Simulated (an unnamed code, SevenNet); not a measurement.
Equilibrium lattice constant a (Å) of 21 elemental metals, computed with the machine-learned potential SevenNet-l3i5 (trained on PBE and PBE+U data) and with r²SCAN in the unnamed code (PAW). The set holds measured phases with no doubt noted on the run or the magnetic state but for the caveats below. 20 more of the class have both values but aren't in it, for one of these reasons: built or high-temperature cells, doubts on the run or the magnetic state, unlike cells, values of zero, layered or molecular crystals, cells that aren't cubic. Solids without a value at one level (not run, failed, or a magnetic order lost), or held back for tests, aren't counted.

All rows, in order of the shift (worked out from unrounded values):

```tsv
solid	SevenNet-l3i5	r²SCAN	shift (%)
fcc Ag	4.165	4.104	-1.48
fcc Rh	3.848	3.800	-1.24
fcc Pd	3.955	3.908	-1.17
fcc Al	4.038	3.992	-1.16
fcc Au	4.170	4.125	-1.09
fcc Cu	3.613	3.577	-1.00
fcc Ni	3.512	3.478	-0.98
fcc Pt	3.977	3.940	-0.92
fcc Pb	5.039	4.994	-0.90
fcc Ir	3.876	3.844	-0.81
bcc Mo	3.171	3.151	-0.65
bcc W	3.189	3.169	-0.63
bcc Nb	3.321	3.303	-0.52
bcc Ta	3.322	3.305	-0.51
bcc V	2.997	2.982	-0.48
bcc Ba	5.058	5.070	+0.24
fcc Ca	5.529	5.568	+0.70
bcc Fe	2.843	2.866	+0.83
bcc Na	4.188	4.223	+0.85
fcc Sr	6.029	6.101	+1.20
bcc Li	3.426	3.477	+1.47
```

The shift from SevenNet-l3i5 to r²SCAN has a median of -0.65 %, and eight in ten lie between -1.17 % and +0.85 %; r²SCAN is the larger in 6 of 21.

The unnamed code's runs of these crystals have no spin polarisation, but for bcc Fe, fcc Ni. A magnetic state wasn't tried for fcc Pd, bcc V, fcc Pt, fcc Rh with meta-GGA or hybrid levels, which favour moments.

Density-functional runs with spin start from parallel moments for bcc Fe, parallel moments for fcc Ni.

Spin–orbit coupling is left out, also for the solids with elements from indium on (bcc Ta, fcc Pt, bcc Ba, bcc W, fcc Ir, fcc Pb, fcc Au); its size isn't shown.

The unnamed code's density-functional and Hartree–Fock values are scalar-relativistic unless marked +SOC, with PAW data made under PBE.

The unnamed code is a quantum-chemistry and plane-wave program.
